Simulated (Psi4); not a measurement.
# CH3Mg (SMILES [CH3][Mg]): a chain of runs

Aim: a geometry optimisation (UPBE/6-31G*), then vibrational wavenumbers of CH3Mg. The job is set up through an ASE script.

The calculation is run with Psi4 1.11.

## 1. The system as given

CH3Mg: 5 atoms, total charge 0, spin state doublet. As SMILES, `[CH3][Mg]`. All atoms were displaced at random from a relaxed shape. The run starts from this shape.

Bond lengths: C1–Mg2 2.172 Å, C1–H3 1.154 Å, C1–H4 1.117 Å, C1–H5 1.060 Å. Angles: Mg2–C1–H3 111.7°, Mg2–C1–H4 107.6°, Mg2–C1–H5 108.8°, H3–C1–H4 100.2°, H3–C1–H5 110.3°, H4–C1–H5 118.0°.

## 2. A structure relaxation at UPBE/6-31G(d) (density fitting, Cartesian functions) (run 1)

File ch3mg.sdf:

```

     RDKit          3D

  5  4  0  0  0  0  0  0  0  0999 V2000
    0.1303   -0.1505   -0.1502 C   0  0  0  0  0  0  0  0  0  0  0  0
   -0.8943    1.4287    0.9336 Mg  0  0  0  0  0  1  0  0  0  0  0  0
    0.3349   -1.0661    0.5211 H   0  0  0  0  0  0  0  0  0  0  0  0
   -0.5977   -0.5923   -0.8723 H   0  0  0  0  0  0  0  0  0  0  0  0
    1.0408    0.2345   -0.5339 H   0  0  0  0  0  0  0  0  0  0  0  0
  2  1  1  0
  3  1  1  0
  4  1  1  0
  5  1  1  0
M  RAD  1   2   2
M  END
$$$$
```

File ch3mg_ase.py:

```python
import numpy as np
from ase.calculators.psi4 import Psi4
from ase.io import read
from ase.optimize import BFGS

atoms = read('ch3mg.sdf')
calc = Psi4(atoms=atoms, method='pbe', basis='6-31G*', memory='1600MB', num_threads=1, charge=0, multiplicity=2, label='calc', reference='uks')
atoms.calc = calc

opt = BFGS(atoms)
done = opt.run(fmax=0.05, steps=40)
print('converged:', done)
for s, p in zip(atoms.symbols, atoms.positions):
    print(f'{s:2s} {p[0]:12.6f} {p[1]:12.6f} {p[2]:12.6f}')
```

Started as:

```bash
$ python ch3mg_ase.py
```

calc.dat:

```text
[...]
  Running in c1 symmetry.
[...]
  Nuclear repulsion =   34.298056732019859
[...]
  Multiplicity = 2
[...]
  Nalpha       = 11
  Nbeta        = 10
[...]
    Number of basis functions: 40
[...]
   @DF-UKS iter   1:  -239.34340558043542   -8.32375e-02   2.11738e-02 DIIS/ADIIS
[...]
   @DF-UKS iter  12:  -239.74532165619121   -5.45697e-12   8.14465e-09 DIIS
[...]
   @S^2 Observed:                7.525091930E-01
[...]
    Orbital Energies [Eh]
    ---------------------
    Alpha Occupied:
       1A    -46.219902     2A     -9.860826     3A     -2.925030
       4A     -1.718282     5A     -1.718281     6A     -1.712731
       7A     -0.580978     8A     -0.324851     9A     -0.324614
      10A     -0.227677    11A     -0.138323
    Alpha Virtual:
      12A     -0.047402    13A     -0.047392    14A      0.007929
      15A      0.089706    16A      0.122000    17A      0.122068
      18A      0.160576    19A      0.174801    20A      0.174955
      21A      0.241739    22A      0.256162    23A      0.256186
      24A      0.274489    25A      0.274528    26A      0.422869
[...]
  @DF-UKS Final Energy:  -239.74532165619121
   => Energetics <=
    Nuclear Repulsion Energy =             34.2980567320198588
    One-Electron Energy =                -400.5444608206057069
    Two-Electron Energy =                 149.2923619088327882
    DFT Exchange-Correlation Energy =     -22.7912794764381346
    Empirical Dispersion Energy =           0.0000000000000000
    VV10 Nonlocal Energy =                  0.0000000000000000
    Total Energy =                       -239.7453216561912086
[...]
 Multipole Moments:
 ------------------------------------------------------------------------------------
     Multipole            Electronic (a.u.)      Nuclear  (a.u.)        Total (a.u.)
 ------------------------------------------------------------------------------------
 L = 1.  Multiply by 2.5417464519 to convert [e a0] to [Debye]
 Dipole X            :         -2.1890049            2.1471434           -0.0418615
 Dipole Y            :          3.5095037           -3.4425495            0.0669542
 Dipole Z            :          2.3924598           -2.3467440            0.0457159
 Magnitude           :                                                    0.0912425
[...]
  -Total Gradient:
     Atom            X                  Y                   Z
    ------   -----------------  -----------------  -----------------
       1        0.000448289594    -0.000113285252     0.000099274961
       2        0.000021634370    -0.000042356830    -0.000014505774
       3       -0.000149769281     0.000196180104    -0.000098129598
       4       -0.000073558206    -0.000019989142    -0.000055463528
       5       -0.000253450624    -0.000010349268     0.000074832257
[...]
```

Standard output:

```text
Step     Time          Energy          fmax
BFGS:    0 hh:mm:ss    -6523.656113        3.164653
BFGS:    1 hh:mm:ss    -6523.757351        0.713323
BFGS:    2 hh:mm:ss    -6523.770232        0.532704
BFGS:    3 hh:mm:ss    -6523.795001        0.408888
BFGS:    4 hh:mm:ss    -6523.799113        0.207856
BFGS:    5 hh:mm:ss    -6523.799982        0.070326
BFGS:    6 hh:mm:ss    -6523.800238        0.068445
BFGS:    7 hh:mm:ss    -6523.800815        0.095262
BFGS:    8 hh:mm:ss    -6523.801194        0.094470
BFGS:    9 hh:mm:ss    -6523.801553        0.071852
BFGS:   10 hh:mm:ss    -6523.801863        0.075914
BFGS:   11 hh:mm:ss    -6523.802203        0.099136
BFGS:   12 hh:mm:ss    -6523.802422        0.072683
BFGS:   13 hh:mm:ss    -6523.802495        0.024318
converged: True
C      0.093544    -0.173795    -0.118982
Mg    -0.887473     1.397690     0.952355
H      0.340295    -1.007032     0.561808
H     -0.560191    -0.558983    -0.921586
H      1.028097     0.195987    -0.575528
```

Wall time 53 s (1 thread of Intel Xeon Platinum 8488C (Sapphire Rapids), shared host); peak memory 0.51 GiB.

The path in brief:

| step | energy from the first frame kept (eV) | largest force (eV/Å) |
| --- | --- | --- |
| 0 | 0.0000 | 3.1646 |
| 1 | -0.1012 | 0.7133 |
| 2 | -0.1141 | 0.5327 |
| 3 | -0.1389 | 0.4089 |
| 4 | -0.1430 | 0.2079 |
| 5 | -0.1439 | 0.0703 |
| 6 | -0.1441 | 0.0684 |
| 7 | -0.1447 | 0.0953 |
| 8 | -0.1451 | 0.0945 |
| 9 | -0.1454 | 0.0718 |
| 10 | -0.1458 | 0.0759 |
| 11 | -0.1461 | 0.0991 |
| 12 | -0.1463 | 0.0727 |
| 13 | -0.1464 | 0.0243 |

After the run. Bond lengths: C1–Mg2 2.140 Å, C1–H3 1.104 Å, C1–H4 1.104 Å, C1–H5 1.104 Å. Angles: Mg2–C1–H3 110.4°, Mg2–C1–H4 110.4°, Mg2–C1–H5 110.4°, H3–C1–H4 108.5°, H3–C1–H5 108.6°, H4–C1–H5 108.5°.

## 3. The harmonic vibrations at UPBE/6-31G(d) (density fitting, Cartesian functions) (run 2)

File ch3mg_ase.py:

```python
import numpy as np
from ase.calculators.psi4 import Psi4
from ase import Atoms
from ase.vibrations import Vibrations

mol = Atoms(['C', 'Mg', 'H', 'H', 'H'], positions=[
    [0.099873, -0.148954, -0.138821],
    [-0.881144, 1.422531, 0.932517],
    [0.346624, -0.982191, 0.541970],
    [-0.553862, -0.534142, -0.941424],
    [1.034426, 0.220829, -0.595366],
])
calc = Psi4(atoms=mol, method='pbe', basis='6-31G*', memory='1600MB', num_threads=1, charge=0, multiplicity=2, label='calc', reference='uks')
mol.calc = calc

vib = Vibrations(mol, delta=0.005)
vib.run()
vib.summary()
```

Started as:

```bash
$ python ch3mg_ase.py
```

calc.dat:

```text
[...]
  Running in c1 symmetry.
[...]
  Nuclear repulsion =   34.306173151452754
[...]
  Multiplicity = 2
[...]
  Nalpha       = 11
  Nbeta        = 10
[...]
    Number of basis functions: 40
[...]
   @DF-UKS iter   1:  -239.34314338000647   -8.25268e-02   2.11810e-02 DIIS/ADIIS
[...]
   @DF-UKS iter  12:  -239.74531709198584   -6.16751e-12   7.63989e-09 DIIS
[...]
   @S^2 Observed:                7.525137872E-01
[...]
    Orbital Energies [Eh]
    ---------------------
    Alpha Occupied:
       1A    -46.219868     2A     -9.860653     3A     -2.925000
       4A     -1.718252     5A     -1.718250     6A     -1.712702
       7A     -0.581157     8A     -0.325240     9A     -0.324577
      10A     -0.227635    11A     -0.138291
    Alpha Virtual:
      12A     -0.047402    13A     -0.047379    14A      0.007944
      15A      0.089720    16A      0.122012    17A      0.122249
      18A      0.160679    19A      0.174779    20A      0.175176
      21A      0.241849    22A      0.256193    23A      0.256235
      24A      0.274421    25A      0.274542    26A      0.422747
[...]
  @DF-UKS Final Energy:  -239.74531709198584
   => Energetics <=
    Nuclear Repulsion Energy =             34.3061731514527537
    One-Electron Energy =                -400.5599513702437662
    Two-Electron Energy =                 149.3004143318692059
    DFT Exchange-Correlation Energy =     -22.7919532050640470
    Empirical Dispersion Energy =           0.0000000000000000
    VV10 Nonlocal Energy =                  0.0000000000000000
    Total Energy =                       -239.7453170919858394
[...]
 Multipole Moments:
 ------------------------------------------------------------------------------------
     Multipole            Electronic (a.u.)      Nuclear  (a.u.)        Total (a.u.)
 ------------------------------------------------------------------------------------
 L = 1.  Multiply by 2.5417464519 to convert [e a0] to [Debye]
 Dipole X            :         -2.1881966            2.1471434           -0.0410532
 Dipole Y            :          3.5091477           -3.4425492            0.0665985
 Dipole Z            :          2.3880544           -2.3424210            0.0456334
 Magnitude           :                                                    0.0905712
[...]
  -Total Gradient:
     Atom            X                  Y                   Z
    ------   -----------------  -----------------  -----------------
       1        0.001368285445     0.000362594351    -0.000698868189
       2        0.000054498825    -0.000044710788    -0.000044024016
       3        0.000012643848     0.000239452865    -0.000178402148
       4       -0.000268640262    -0.000096833339     0.000033926977
       5       -0.001172402664    -0.000450520216     0.000893779236
[...]
```

The script printed:

```text
---------------------
  #    meV     cm^-1
---------------------
  0    5.6i     45.1i
  1    1.0i      7.9i
  2    0.7i      5.4i
  3    0.5       3.7
  4    1.0       8.3
  5    2.5      20.0
  6   58.6     472.8
  7   63.7     513.6
  8   63.7     514.1
  9  134.5    1085.1
 10  177.3    1429.6
 11  177.3    1430.2
 12  368.5    2972.0
 13  380.2    3066.7
 14  380.7    3070.5
---------------------
Zero-point energy: 0.904 eV
```

Run time: 1.9 min. Hardware: 1 thread of Intel Xeon Platinum 8488C (Sapphire Rapids), shared host; peak memory 0.77 GiB.

## 4. Results

| quantity | value |
| --- | --- |
| run 1, UPBE/6-31G*: total energy at the end | -239.74532 Eh |
| run 1, UPBE/6-31G*: dipole moment | 0.23 D |
| run 1, UPBE/6-31G*: HOMO energy (highest over α and β) | -3.76 eV |
| run 1, UPBE/6-31G*: LUMO energy (lowest over α and β) | -2.60 eV |
| run 1, UPBE/6-31G*: ⟨S²⟩ | 0.753 |

What this shows: The optimisation (run 1, UPBE/6-31G*) took 13 steps and changed the energy by -0.146 eV.
